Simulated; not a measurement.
# How the surface energy of the (211) face of bcc Mo moves with the method

No measured value is used here.

```tsv
level (code)	value (J/m²)
LDA	3.36
PBE	(withheld)
PBEsol	3.26
```

Q: Fill in the missing entries.

A: 
- PBE, value (J/m²): 2.92

Computed faces are unreconstructed. Each level is taken at its own relaxed cell. The program's density-functional and Hartree–Fock values are scalar-relativistic unless marked +SOC, with PAW data made under PBE.
